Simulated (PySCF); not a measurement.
All values below come from PBE-D3(BJ)/def2-TZVP // B3LYP-D3(BJ)/def2-TZVP in PySCF. Isolated molecules, 0 K electronic values unless said otherwise. One relaxed conformer stands for a flexible species; it need not be the lowest. Delta-SCF ions had no search for a lower state. Excitations are Tamm–Dancoff values on a coarser integration grid. The basis has no diffuse functions, so Rydberg states are missing or too high.

Reference species (SMILES): `CC(C)=O` (neutral, multiplicity 1).

The S1 excitation (TDA) is 4.33 eV and the HOMO–LUMO gap is 4.07 eV. The vertical ionisation energy (Delta-SCF) is 9.44 eV. The S1–T1 gap (TDA) is 0.63 eV.

After one change: the S1 excitation (TDA) rises by 0.91 eV; the HOMO–LUMO gap rises by 1.12 eV; the vertical ionisation energy (Delta-SCF) falls by 0.76 eV; the S1–T1 gap (TDA) increases by 0.20 eV.

Task: Name the change that produced these shifts. The new species is one of these.
(A) `C/C=C\O` (C–C–O–H torsion 0°)
(B) `C1COC1`
(C) `OC1CC1` (H–O–C–C torsion 37°)
(D) `C[C@@H]1CO1`

Result: A, `C/C=C\O` (C–C–O–H torsion 0°)
